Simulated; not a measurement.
System: bcc Li. Method: HSE06 (PAW).

A relaxed, unreconstructed slab of the (100) face has 6 atoms, two equal faces of 12.095 Å² each and an energy of -1227.7603 eV. A bulk cell of 2 atoms with the same orientation and in-plane k mesh has -409.4745 eV. Energies are extrapolated to zero smearing.

Numerical settings: plane-wave cutoff 500 eV, 8×8×1 k mesh (along the axes of the cell as run), Fermi–Dirac smearing 0.1 eV, scalar-relativistic PAW data made under PBE.

Worked out: γ = (E_slab − N E_bulk per atom)/2A = [-1227.7603 − 6 × (-409.4745/2)]/(2 × 12.095) = 0.0274 eV/Å². With 16.022 J/m² per eV/Å² this is 0.44 J/m², or 0.33 eV per surface cell and face.

Note: exact exchange on metals is sensitive to the k mesh and can open a false gap; the run warned that the count of filled bands differs between k points; the run warned that its SCF threshold was loose for the stress; the run warned that its exchange threshold was loose for the stress.
